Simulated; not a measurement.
Consider the substitution at a C–C bond: `COCC(=N)O` + H₂S → `N=C(O)S` + dimethyl ether.

Program: an electronic-structure code. Geometries: PBE0-D4/def2-TZVP. ΔE: electronic, gas phase. CBS: MP2 limit from def2 TZ/QZ plus the TZ coupled-cluster correction, frozen cores. This one scheme is used for every species. Functionals use def2-TZVPP. Each species was taken in one conformer, which may not be the lowest.

```json
{"species": "`COCC(=N)O`", "BLYP energy (Eh)": "-323.75025"}
{"species": "H₂S", "BLYP energy (Eh)": "-399.39936"}
{"species": "`N=C(O)S`", "BLYP energy (Eh)": "-568.11907"}
{"species": "`COC`", "BLYP energy (Eh)": "-155.02623"}
```

(1) Work out ΔE.

Largest T1 diagnostic among the species: 0.014.

Results:

(1) ΔE = (-568.11907) + (-155.02623) − (-323.75025) − (-399.39936) = 0.00431 Eh = +11.3 kJ/mol. CCSD(T)/CBS gives +28.8 kJ/mol.

The D4 term adds +3.2 kJ/mol with B3LYP and +2.3 kJ/mol with PBE0; it sums over pairs of atoms, weighted by their polarisabilities, and B3LYP, whose exchange is more repulsive, gets the larger term. From r2SCAN to r2SCAN0 (25 % exact exchange), in def2-TZVPP and without D4, ΔE moves by +5.0 kJ/mol. At CCSD(T), def2-SVP lies +10.5 kJ/mol from the extrapolated value and def2-TZVPP +2.3 kJ/mol.

B3LYP here is the variant with VWN-RPA as its local correlation; programs differ in this.

Wall times of runs on species here (3 to 13 atoms): CCSD(T)/def2-SVP single point (4 runs), 0.15 to 14 s each; PBE0-D4/def2-TZVP vibrational analysis (4 runs), 2.9 s to 4 min each. They ran on 2 to 4 threads of AMD EPYC 7R43 or Arm Neoverse V1 (where recorded). Some hosts were shared, so the times are rough. The program was a development build.
